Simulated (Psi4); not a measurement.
# CH4FSi (SMILES C[SiH]F) at USVWN5/aug-cc-pVDZ

Aim: the vertical doublet–quartet gap of CH4FSi at USVWN5/aug-cc-pVDZ, from 2 runs. 

The calculation is run with Psi4 1.11.

2 further runs of the same task are left out: 2 set aside as unsound or not needed. Runs told in other sessions of the task aren't counted.

## Step 1: The system as given

The species is CH4FSi (7 atoms), meant as a doublet with charge 0. SMILES: `C[SiH]F`. Geometry: relaxed at PBE0-D4/def2-TZVP.

Bond lengths: C1–Si2 1.864 Å, Si2–F3 1.609 Å, C1–H4 1.091 Å, C1–H5 1.093 Å, C1–H6 1.094 Å, Si2–H7 1.494 Å. Angles: C1–Si2–F3 108.7°, C1–Si2–H7 111.7°, F3–Si2–H7 106.7°, Si2–C1–H4 111.5°, Si2–C1–H5 109.9°, Si2–C1–H6 110.0°, H4–C1–H5 108.4°, H4–C1–H6 108.5°, H5–C1–H6 108.5°.

## Step 2: Energy and forces at USVWN5/aug-cc-pVDZ

run.py

```python
import psi4

psi4.set_memory('2200 MB')
psi4.set_num_threads(1)
psi4.set_output_file('output.dat', False)

molecule = psi4.geometry("""
0 2
C     -1.23493602     0.73604833    -0.56313839
Si     1.73363475    -1.12268629    -0.19672049
F      1.21074753    -3.42569552     1.71889488
H     -2.73046528    -0.39268509    -1.42504247
H     -0.88854922     2.38275567    -1.76065783
H     -1.89104893     1.39518480     1.28425787
H      3.80080615     0.42707810     0.94240642
units au
symmetry c1
no_reorient
no_com
""")

options = {'basis': 'aug-cc-pVDZ', 'reference': 'uks', 'puream': True, 'e_convergence': 1e-09, 'd_convergence': 1e-08, 'scf_type': 'pk', 'dft_radial_points': 99, 'dft_spherical_points': 590, 'maxiter': 100}
psi4.set_options(options)

e_tot, wfn = psi4.gradient("scf", dft_functional={"name": "SVWN5", "x_functionals": {"LDA_X": {}}, "c_functionals": {"LDA_C_VWN": {}}}, return_wfn=True)
psi4.oeprop(wfn, "MAYER_INDICES", "WIBERG_LOWDIN_INDICES", "DIPOLE", title="SCF")
print('gradient / Eh bohr^-1')
print(e_tot.np.round(6))
print(f'energy = {wfn.energy():.10f} Eh')
```

On the command line:

```console
$ python run.py
```

output.dat (excerpt; [...] marks lines left out):

```text
[...]
  Running in c1 symmetry.
[...]
  Nuclear repulsion =  106.882452003914793
[...]
  Multiplicity = 2
[...]
  Nalpha       = 17
  Nbeta        = 16
[...]
    Number of basis functions: 109
[...]
   @UKS iter   1:  -427.20323505966985   -1.41235e-02   8.88561e-03 DIIS/ADIIS
[...]
   @UKS iter  12:  -427.67731430563788   -6.59384e-12   8.25310e-09 DIIS
[...]
   @S^2 Observed:                7.508905551E-01
[...]
    Orbital Energies [Eh]
    ---------------------
    Alpha Occupied:
       1A    -65.175960     2A    -24.104790     3A     -9.784117
       4A     -5.067229     5A     -3.511330     6A     -3.509619
       7A     -3.506082     8A     -1.082551     9A     -0.650953
      10A     -0.492077    11A     -0.408078    12A     -0.396659
      13A     -0.386343    14A     -0.373217    15A     -0.365258
      16A     -0.297975    17A     -0.179542
    Alpha Virtual:
      18A     -0.030576    19A     -0.022812    20A      0.002764
      21A      0.016185    22A      0.023926    23A      0.028926
      24A      0.046489    25A      0.055821    26A      0.064038
[...]
  @UKS Final Energy:  -427.67731430563788
   => Energetics <=
    Nuclear Repulsion Energy =            106.8824520039147927
    One-Electron Energy =                -806.2482009968532566
    Two-Electron Energy =                 307.7387801015513560
    DFT Exchange-Correlation Energy =     -36.0503454142507280
    Empirical Dispersion Energy =           0.0000000000000000
    VV10 Nonlocal Energy =                  0.0000000000000000
    Total Energy =                       -427.6773143056378785
  UHF NO Occupations:
  HONO-2 :   15  A 1.9998643
  HONO-1 :   16  A 1.9997846
[...]
  -Total Gradient:
     Atom            X                  Y                   Z
    ------   -----------------  -----------------  -----------------
       1       -0.006513609007     0.004930754323    -0.000716624825
       2       -0.001067778295    -0.018711035934     0.023586996978
       3        0.005518692043     0.023097965782    -0.019843313150
       4        0.007557368920     0.005814756508     0.004489371384
       5       -0.002157598227    -0.007963664840     0.006020825788
       6        0.002953789747    -0.003085213524    -0.009736362648
       7       -0.006255628994    -0.004083563292    -0.003751697902
[...]
 Multipole Moments:
 ------------------------------------------------------------------------------------
     Multipole            Electronic (a.u.)      Nuclear  (a.u.)        Total (a.u.)
 ------------------------------------------------------------------------------------
 L = 1.  Multiply by 2.5417464519 to convert [e a0] to [Debye]
 Dipole X            :        -26.3218697           26.0487409           -0.2731288
 Dipole Y            :         38.9161404          -38.3202443            0.5958961
 Dipole Z            :         -8.6463050            8.3781007           -0.2682043
 Magnitude           :                                                    0.7082550
[...]
```

On the terminal:

```text
gradient / Eh bohr^-1
[[-0.006514  0.004931 -0.000717]
 [-0.001068 -0.018711  0.023587]
 [ 0.005519  0.023098 -0.019843]
 [ 0.007557  0.005815  0.004489]
 [-0.002158 -0.007964  0.006021]
 [ 0.002954 -0.003085 -0.009736]
 [-0.006256 -0.004084 -0.003752]]
energy = -427.6773143056 Eh
```

It took 25 s on 1 thread of AMD EPYC 9R45 (Zen 5), shared host; peak memory 0.89 GiB.

## Step 3: The quartet

ch4fsi.in

```
memory 2200 MB

molecule {
  0 4
  C     -0.653500     0.389500    -0.298000
  Si     0.917400    -0.594100    -0.104100
  F      0.640700    -1.812800     0.909600
  H     -1.444900    -0.207800    -0.754100
  H     -0.470200     1.260900    -0.931700
  H     -1.000700     0.738300     0.679600
  H      2.011300     0.226000     0.498700
  units angstrom
  symmetry c1
}

set {
  basis aug-cc-pVDZ
  reference uks
  puream true
  e_convergence 1e-09
  d_convergence 1e-08
  scf_type pk
  dft_radial_points 99
  dft_spherical_points 590
  maxiter 100
}

result, w = gradient("scf", dft_functional={"name": "SVWN5", "x_functionals": {"LDA_X": {}}, "c_functionals": {"LDA_C_VWN": {}}}, return_wfn=True)
print_variables()
```

On the command line:

```console
$ psi4 -i ch4fsi.in -o ch4fsi.out -n 1
```

ch4fsi.out (excerpt; [...] marks lines left out):

```text
[...]
  Running in c1 symmetry.
[...]
  Nuclear repulsion =  106.882451970993884
[...]
  Multiplicity = 4
[...]
  Nalpha       = 18
  Nbeta        = 15
[...]
    Number of basis functions: 109
[...]
   @UKS iter   1:  -426.92075172213822    2.68360e-01   8.58212e-03 ADIIS/DIIS
[...]
   @UKS iter  16:  -427.41637688089133   -1.13687e-12   4.06062e-09 DIIS
[...]
   @S^2 Observed:                3.751631605E+00
[...]
  @UKS Final Energy:  -427.41637688089133
   => Energetics <=
    Nuclear Repulsion Energy =            106.8824519709938841
    One-Electron Energy =                -804.7654708023806052
    Two-Electron Energy =                 306.4122593995949160
    DFT Exchange-Correlation Energy =     -35.9456174490995579
    Empirical Dispersion Energy =           0.0000000000000000
    VV10 Nonlocal Energy =                  0.0000000000000000
    Total Energy =                       -427.4163768808913346
  UHF NO Occupations:
  HONO-2 :   16  A 1.0000000
  HONO-1 :   17  A 1.0000000
[...]
 Multipole Moments:
 ------------------------------------------------------------------------------------
     Multipole            Electronic (a.u.)      Nuclear  (a.u.)        Total (a.u.)
 ------------------------------------------------------------------------------------
 L = 1.  Multiply by 2.5417464519 to convert [e a0] to [Debye]
 Dipole X            :          1.7741144           -2.7379416           -0.9638272
 Dipole Y            :         -4.4131070            5.5794419            1.1663349
 Dipole Z            :          1.6130287           -1.7976210           -0.1845922
 Magnitude           :                                                    1.5242619
[...]
  -Total Gradient:
     Atom            X                  Y                   Z
    ------   -----------------  -----------------  -----------------
       1        0.030180776107    -0.041186862896    -0.007433181077
       2       -0.027229370671     0.013654489299     0.072298698052
       3        0.015686177394     0.037478884966    -0.041687944323
       4        0.001455560194     0.020179190228     0.004189992722
       5       -0.007057787177    -0.004912045926     0.004710004771
       6        0.001468884416    -0.000756321076    -0.011813329214
       7       -0.014466230154    -0.024457079058    -0.020214026808
[...]
```

Wall time 30 s (1 thread of AMD EPYC 9R45 (Zen 5), shared host); peak memory 0.89 GiB.

## Step 4: What came out

At USVWN5/aug-cc-pVDZ:

| quantity | value |
| --- | --- |
| doublet: total energy | -427.67731 Eh |
| doublet: dipole moment | 1.80 D |
| doublet: HOMO energy (highest over α and β) | -4.89 eV |
| doublet: LUMO energy (lowest over α and β) | -3.59 eV |
| doublet: ⟨S²⟩ | 0.751 |
| doublet: largest force on an atom | 1.591 eV/Å |
| quartet: total energy | -427.41638 Eh |
| quartet: dipole moment | 3.87 D |
| quartet: HOMO energy (highest over α and β) | -1.68 eV |
| quartet: ⟨S²⟩ | 3.752 |
| quartet: largest force on an atom | 4.034 eV/Å |
| vertical energy of the quartet above the doublet | 7.100 eV |

In words: At this shape the quartet lies 7.10 eV (164 kcal/mol) above the doublet. The largest force (doublet) is 1.59 eV/Å: the shape isn't a stationary point for this species at this level. With no_com the log's rotational constants are taken about the origin, not the centre of mass, so they aren't the molecule's.
